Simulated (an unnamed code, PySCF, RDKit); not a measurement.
Isomers of C4H6. Gas-phase values, no solvent. Strings in code marks are SMILES.

Quantity: electronic energy of isomers of C4H6 relative to `C#CCC`, in kJ/mol. Force-field values (RDKit) are differences of steric energies, which aren't made for comparing isomers with other bonds.

Level 1: frozen-core MP2/cc-pVQZ // CAM-B3LYP-D3(BJ)/def2-TZVP (unnamed code)
Level 2: B3LYP/3-21G // CAM-B3LYP-D3(BJ)/def2-TZVP (PySCF)
Level 3: M06-2X/6-31G* // CAM-B3LYP-D3(BJ)/def2-TZVP (PySCF)
Level 4: MMFF94, relaxed from the DFT geometry (RDKit)

| species | level 1 | level 2 | level 3 | level 4 |
|---|---|---|---|---|
| `C1[C@H]2C[C@@H]12` | 45.6 | 120.2 | 15.73 | 72.1 |
| `C=C1CC1` | 30.50 | 45.7 | 5.05 | 45.1 |
